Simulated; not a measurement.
Gas-phase enthalpy of formation at 298 K, by the atomisation route, of CC(C)CO (SMILES; C4H10O). Geometries: B3LYP-D3(BJ)/def2-TZVP minima from the program, one conformer each, not searched for the lowest. Valence correlation only, unless marked. UHF or UKS for open shells. Spin-orbit coupling is left out. Non-relativistic. Basis-set limits of correlation are two-point, X^-3; Hartree-Fock from the larger set. Thermal terms are rigid-rotor harmonic-oscillator values from B3LYP-D3(BJ) frequencies at 298.15 K and 1 atm. 1 Eh = 627.5095 kcal/mol.

```csv
species,count,"E, CCSD(T)/CBS(cc-pVTZ,cc-pVQZ) (Eh)","E, PBE/def2-TZVPD (Eh)",measured ΔHf at 0 K (kcal/mol),H(298) - H(0) of the element (kcal/mol)
CC(C)CO,1,-233.39083,-233.44837,-,-
C atom,4,-37.78949,-37.79605,169.98,0.25
H atom,10,-0.49995,-0.49962,51.63,1.01
O atom,1,-75.00383,-75.01069,58.99,1.04
```

Molecule: zero-point energy 85.45, H(298) - H(0) 4.88 kcal/mol. The route leaves out scalar relativity and anharmonic zero-point terms, the atoms' spin-orbit terms, and in the frozen-core level the core correlation. Atomic data: G2/97 table in ASE.

Measured: -67.8 kcal/mol (CRC Handbook, as tabulated in the package chemicals). This is an older compilation, not checked against later work.

Problem. Work out De, D0 and ΔHf at 0 and 298 K at both levels, and their errors against the measured value.

Solution. 
The atoms' values sum to 1255.21 (0 K) and 12.14 (thermal), in kcal/mol.
- CCSD(T)/CBS(cc-pVTZ,cc-pVQZ): De = 1399.06; D0 = 1399.06 - 85.45 = 1313.61; ΔHf(0 K) = 1255.21 - 1313.61 = -58.40; ΔHf(298 K) = -58.40 + 4.88 - 12.14 = -65.66; error +2.1.
- PBE/def2-TZVPD: De = 1416.46; D0 = 1416.46 - 85.45 = 1331.01; ΔHf(0 K) = 1255.21 - 1331.01 = -75.80; ΔHf(298 K) = -75.80 + 4.88 - 12.14 = -83.06; error -15.3.
